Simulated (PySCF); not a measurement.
Gas-phase reaction: 2 CS2 + 2 CH2CO (ketene) → 4 CS + CH3COOH

Method: PySCF energies plus ideal-gas RRHO corrections (1 bar). 'Table' is the NASA 1993 thermochemical table (part measured, part estimated). † marks an energy on the PBE0/def2-TZVP geometry and frequencies; other levels use their own. MP2 and CCSD(T) freeze the core. 6-31G* has spherical d functions here. All species are closed-shell singlets. B3LYP is the form with VWN-RPA correlation. MP2 isn't extrapolated to the basis-set limit. CCSD(T) isn't extrapolated to the basis-set limit. The table's entry may be an old estimate for CH2CO (ketene), CS (not checked at source). Warning, large T1 diagnostic: CS, CS2 (CCSD(T)/def2-SVP†, CCSD(T)/def2-TZVPP†).

```json
[
 {"level": "table", "ΔH°(298 K), kJ": "550.6"},
 {"level": "B3LYP/6-31G*", "ΔH°(298 K), kJ": "673.1"},
 {"level": "B3LYP/def2-TZVP†", "ΔH°(298 K), kJ": "660.1"},
 {"level": "BLYP/def2-TZVP†", "ΔH°(298 K), kJ": "664.6"},
 {"level": "CCSD(T)/def2-SVP†", "ΔH°(298 K), kJ": "526.7"},
 {"level": "CCSD(T)/def2-TZVPP†", "ΔH°(298 K), kJ": "?"},
 {"level": "HF/def2-TZVP†", "ΔH°(298 K), kJ": "492.9"},
 {"level": "M06-2X/def2-TZVP†", "ΔH°(298 K), kJ": "?"},
 {"level": "MP2/def2-TZVPP†", "ΔH°(298 K), kJ": "?"},
 {"level": "PBE0/def2-TZVP", "ΔH°(298 K), kJ": "?"},
 {"level": "LDA/def2-TZVP†", "ΔH°(298 K), kJ": "816.3"},
 {"level": "ωB97X-V/def2-TZVP†", "ΔH°(298 K), kJ": "608.4"}
]
```

Task: Fill in the missing entries.

Result: 
- CCSD(T)/def2-TZVPP†, ΔH°(298 K), kJ: 539.2
- M06-2X/def2-TZVP†, ΔH°(298 K), kJ: 629.1
- MP2/def2-TZVPP†, ΔH°(298 K), kJ: 632.1
- PBE0/def2-TZVP, ΔH°(298 K), kJ: 701.0
